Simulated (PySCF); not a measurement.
# C2H5NO2 (SMILES N/C(O)=C\O): wB97M-V/cc-pVDZ

What is the vertical ionisation energy of C2H5NO2 at wB97M-V/cc-pVDZ? The job is set up through a Python script.

The calculation is run with PySCF 2.14.0.

2 further runs of the same task are left out: 2 set aside as unsound or not needed.

### 1 The molecule

The species is C2H5NO2 (10 atoms), meant as a singlet with charge 0. As SMILES, `N/C(O)=C\O`. The shape is that of a PBE0-D4/def2-TZVP optimisation. This is one conformer, not always the lowest.

Bond lengths: N1–C2 1.405 Å, C2–O3 1.373 Å, C2–C4 1.332 Å, C4–O5 1.357 Å, N1–H6 1.014 Å, N1–H7 1.014 Å, O3–H8 0.962 Å, C4–H9 1.083 Å, O5–H10 0.970 Å. Some angles: N1–C2–O3 115.0°, N1–C2–C4 119.5°, O3–C2–C4 125.5°, C2–C4–O5 123.1°, C2–N1–H6 111.4°, C2–N1–H7 111.4°, C2–O3–H8 109.4°, C2–C4–H9 123.4°, O5–C4–H9 113.5°, C4–O5–H10 105.2°.

### 2 A single-point energy at wB97M-V/cc-pVDZ

The input, job.py:

```python
# NC(O)=CO
from pyscf import gto, dft

mol = gto.Mole()
mol.atom = '''
N      1.184291     2.189437     0.184815
C      0.058015    -0.038361    -0.719608
O      0.111305    -0.326167    -3.297005
C     -0.950721    -1.667872     0.912360
O     -0.951477    -1.290872     3.448561
H      0.316151     3.747894    -0.515706
H      3.034900     2.287136    -0.303490
H     -0.692207    -1.894828    -3.745059
H     -1.848530    -3.418515     0.345820
H     -0.104691     0.315395     3.694415
'''
mol.verbose = 3
mol.unit = 'bohr'
mol.basis = 'cc-pvdz'
mol.max_memory = 1860
mol.charge = 0
mol.build()

myscf = dft.RKS(mol, xc='wb97m-v')
myscf.conv_tol = 1e-10
myscf.grids.level = 5
myscf.nlcgrids.level = 1
myscf.kernel()
if not myscf.converged:
    myscf = myscf.newton().run(myscf.mo_coeff, myscf.mo_occ)

etot = myscf.e_tot
print('E(%s) = %.9f' % ('WB97M-V', etot))
```

Started as:

```sh
$ OMP_NUM_THREADS=1 python job.py
```

What it wrote:

```text
converged SCF energy = -284.304997004806
E(WB97M-V) = -284.304997005
```

Run time: 2.4 min. Hardware: 1 thread of Arm Neoverse V1, shared host; peak memory 0.54 GiB.

### 3 The doublet cation, same level

The input, job.py:

```python
from pyscf import gto, dft

molecule = gto.M(
    atom='''
N        0.626700       1.158600       0.097800
C        0.030700      -0.020300      -0.380800
O        0.058900      -0.172600      -1.744700
C       -0.503100      -0.882600       0.482800
O       -0.503500      -0.683100       1.824900
H        0.167300       1.983300      -0.272900
H        1.606000       1.210300      -0.160600
H       -0.366300      -1.002700      -1.981800
H       -0.978200      -1.809000       0.183000
H       -0.055400       0.166900       1.955000
''',
    max_memory=1860,
    basis='cc-pvdz',
    charge=1,
    spin=1,
    verbose=3,
)

ks = dft.UKS(molecule)
ks.xc = 'wb97m-v'
ks.conv_tol = 1e-10
ks.grids.level = 5
ks.nlcgrids.level = 1
ks.kernel()
if not ks.converged:
    ks = ks.newton().run(ks.mo_coeff, ks.mo_occ)

energy = ks.e_tot
print(f'total energy: {energy:.8f} hartree')
```

Started as:

```sh
$ OMP_NUM_THREADS=1 python job.py
```

What it wrote:

```text
WARN: HOMO -0.208986526390941 >= LUMO -0.20898652639094

converged SCF energy = -284.016582318143  <S^2> = 0.75557137  2S+1 = 2.0055636
total energy: -284.01658232 hartree
```

Wall time 4.3 min (1 thread of Arm Neoverse V1, shared host); peak memory 0.56 GiB.

### 4 What came out

At wB97M-V/cc-pVDZ:

| quantity | value |
| --- | --- |
| singlet C2H5NO2: total energy | -284.30500 Eh |
| singlet C2H5NO2: dipole moment | 1.57 D |
| singlet C2H5NO2: HOMO energy | -7.60 eV |
| singlet C2H5NO2: LUMO energy | 3.38 eV |
| singlet C2H5NO2: HOMO–LUMO gap | 10.99 eV |
| doublet cation: total energy | -284.01658 Eh |
| doublet cation: HOMO energy (highest over α and β) | -15.73 eV |
| doublet cation: LUMO energy (lowest over α and β) | -8.08 eV |
| doublet cation: ⟨S²⟩ | 0.756 |
| vertical ionisation energy (to the doublet cation) | 7.848 eV |

What this shows: The vertical ionisation energy comes to 7.85 eV (181 kcal/mol). The negative HOMO energy of the first species, 7.60 eV, lies 0.24 eV below that difference. Mulliken charges (singlet C2H5NO2) run from -0.19 on O5 to +0.14 on H8; they depend strongly on the basis. Mulliken charges (doublet cation) run from -0.15 on N1 to +0.26 on C4.
